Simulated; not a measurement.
We consider TlCuCl3 (P2₁/c, No. 14; cell taken from a computed entry), described by r²SCAN+SOC (PAW).

Run with plane-wave cutoff 560 eV, 14×4×6 k mesh (along the axes of the cell as run), Fermi–Dirac smearing 0.05 eV, ferromagnetic order (all Cu moments parallel), PAW data made under PBE.

Cell (relaxed with PBEsol):

```
CELL_PARAMETERS angstrom
      3.96158     0.00000     0.01054
      0.00000    13.81605     0.00000
     -0.99833     0.00000     8.73882
ATOMIC_POSITIONS crystal
  Tl 0.78979 0.83255 0.54658
  Tl 0.21021 0.16745 0.45342
  Tl 0.21021 0.33255 0.95342
  Tl 0.78979 0.66745 0.04658
  Cu 0.23240 0.95270 0.15596
  Cu 0.76760 0.04730 0.84404
  Cu 0.76760 0.45270 0.34404
  Cu 0.23240 0.54730 0.65596
  Cl 0.26681 0.80621 0.26515
  Cl 0.73319 0.19379 0.73485
  Cl 0.73319 0.30621 0.23485
  Cl 0.26681 0.69379 0.76515
  Cl 0.67168 0.01064 0.31800
  Cl 0.32832 0.98936 0.68200
  Cl 0.32832 0.51064 0.18200
  Cl 0.67168 0.48936 0.81800
  Cl 0.81948 0.90243 0.96882
  Cl 0.18052 0.09757 0.03118
  Cl 0.18052 0.40243 0.53118
  Cl 0.81948 0.59757 0.46882
```

Question: Estimate the band gap and direct gap at Γ that the calculation returns.

Answer: 
- band gap = 0.73 eV (on the SCF k mesh)
- direct gap at Γ = 0.84 eV

Note: the ferromagnetic order was assumed, not searched for or taken from measurement (in the real compound the Cu spins couple antiferromagnetically in dimers), and the gaps belong to this order; cell and atoms aren't relaxed at this level (largest force component 0.19 eV/Å, pressure 1.6 GPa).

The program is a code for electronic structure.
